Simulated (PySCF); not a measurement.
## The electron affinity along the halogens

Calculated with PySCF 2.14 from differences of total energies of unrestricted determinants, without spin-orbit coupling. Values in eV. The last column holds reference values (measured affinities from photodetachment; the arrow runs from anion to atom). Unmarked ones compare directly (S terms, centres of terms, or small fine structure); those marked * lie between the lowest fine-structure levels and include a spin-orbit shift.

| element | configurations | CCSD (valence) | CCSD(T) (valence) | PBE | PBE0 | MP2 (valence and next inner shell) | SCS-MP2 (valence and next inner shell) | reference |
| --- | --- | --- | --- | --- | --- | --- | --- | --- |
| F (aug-cc-pCVTZ-DK, spin-free X2C) | [Ne] → [He] 2s2 2p5 | 3.142 | 3.305 | 3.646 | 3.234 | 3.640 | 3.451 | 3.401 |
| Cl (aug-cc-pCVTZ-DK, spin-free X2C) | [Ar] → [Ne] 3s2 3p5 | 3.396 | 3.489 | 3.638 | 3.554 | 3.628 | 3.527 | 3.613 * |
| I (aug-cc-pwCVTZ-DK3, spin-free X2C) | [Xe] → [Kr] 4d10 5s2 5p5 | 3.080 | 3.150 | 3.248 | 3.237 | 3.287 | 3.190 | 3.059 * |
| At (aug-cc-pwCVTZ-DK3, spin-free X2C) | [Rn] → [Xe] 4f14 5d10 6s2 6p5 | 2.888 | 2.958 | 3.066 | 3.047 | 3.106 | 3.001 | 2.416 * |

The highest occupied level of the anion is positive for F⁻ at PBE; Cl⁻ at PBE, so there the basis helps to hold the electron.

"Valence" correlates the outer s and p shells and, in groups 3 to 12 and the f block, the outer d or f shell, open or full, or the next shell where the ion has no valence electron left; the wider scheme adds the next inner shell.
